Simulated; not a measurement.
Rock-salt MgSe: band gap by level of theory

No measured value is used here.

| level (code) | value (eV) | cell (Å³/atom) |
|---|---|---|
| LDA | 1.65 (indirect) | 20.35 |
| PBE | 1.82 (indirect) | 20.35 |
| PBE-D3(BJ) | 1.85 | 19.95 |
| PBE-D4 | 1.83 | 20.15 |
| r²SCAN+rVV10 | 2.47 | 20.28 |
| PBE0 | 3.36 (indirect) | 20.35 |
| Hartree–Fock | 8.64 (indirect) | 20.35 |
| G0W0@PBE+SOC | 3.07 ± 0.005 | 20.35 |

Computed values are for a static lattice. Levels without +SOC have no spin–orbit coupling; where heavier elements are present it shifts gaps, mostly down, and can invert bands.  A ± on a computed value is a rough bar: the spread of its extrapolation, a floor set from checks against published values, or a statistical error. PBE-D3(BJ), PBE-D4, r²SCAN+rVV10: the gap is read on the k mesh or supercell of the run alone and can be too large. Values are at the measured cell; PBE-D3(BJ) at the level's own relaxed cell; PBE-D4 at the level's own equilibrium cell; r²SCAN+rVV10 at the level's own equilibrium cell. Cutoffs and k meshes differ between the levels. The program's density-functional and Hartree–Fock values are scalar-relativistic unless marked +SOC, with PAW data made under PBE.

The program is a first-principles code.
